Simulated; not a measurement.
## Counterpoise correction, worked out

The pair of N2 (SMILES N#N, atoms 1–2) and OCS (SMILES O=C=S, atoms 3–5), both closed shells, in one local arrangement (a lower one may exist), relaxed at PBE0-D4/def2-TZVP:

```json
{"atom": "N1", "x (Å)": "-0.5324", "y (Å)": "-0.1309", "z (Å)": "-2.0939"}
{"atom": "N2", "x (Å)": "0.5254", "y (Å)": "0.0897", "z (Å)": "-2.2343"}
{"atom": "O3", "x (Å)": "1.1029", "y (Å)": "0.6332", "z (Å)": "1.1931"}
{"atom": "C4", "x (Å)": "0.1180", "y (Å)": "0.0789", "z (Å)": "1.4187"}
{"atom": "S5", "x (Å)": "-1.2139", "y (Å)": "-0.6708", "z (Å)": "1.7164"}
```

Computed with an electronic-structure code (basis: def2-TZVPPD); correlated methods freeze the cores.

MP2 total energies in eV:

| system | geometry | basis functions | energy |
| --- | --- | --- | --- |
| pair | pair | all | -16877.84623 |
| N2 | as in the pair | all (partner as ghosts) | -2975.87740 |
| OCS | as in the pair | all (partner as ghosts) | -13901.94294 |
| N2 | as in the pair | its own | -2975.87143 |
| OCS | as in the pair | its own | -13901.93715 |
| N2 | free (PBE0-D4 minimum) | its own | -2975.87094 |
| OCS | free (PBE0-D4 minimum) | its own | -13901.93704 |

Work out the interaction energy with and without the counterpoise correction, the superposition error, and the binding energy from the relaxed fragments.

Without correction: -16877.84623 − (-2975.87143) − (-13901.93715) = -0.03765 eV.
With correction (each fragment in the whole basis): -16877.84623 − (-2975.87740) − (-13901.94294) = -0.02589 eV = -0.60 kcal/mol.
The superposition error is the difference, 0.01176 eV, 31 % of the uncorrected value: each fragment borrows its partner's functions.
Deformation from the free shapes: -0.00049 eV for N2 and -0.00011 eV for OCS (a small negative value is possible, since the free shapes are minima of another method).
Binding energy from relaxed fragments: -0.02589 + (-0.00049) + (-0.00011) = -0.02649 eV = -0.61 kcal/mol (electronic, without zero-point energy; negative means bound). For comparison, the corrected interaction energy by CCSD(T) at an estimated basis limit (MP2 extrapolated from triple and quadruple zeta, plus CCSD(T) − MP2 in triple zeta) is -0.023 eV.

T1 diagnostic: at most 0.021.

For scale, one of the runs: CCSD(T)/def2-TZVPPD, 202 basis functions, launched by `dft run in.yaml --threads 4 --pin off --events-out ev --progress --plain --max-ram 9574MiB`. Time: 53 s of wall clock on 4 CPU threads of an Arm Neoverse V1; the host was shared. Peak host memory: 2.6 GiB.
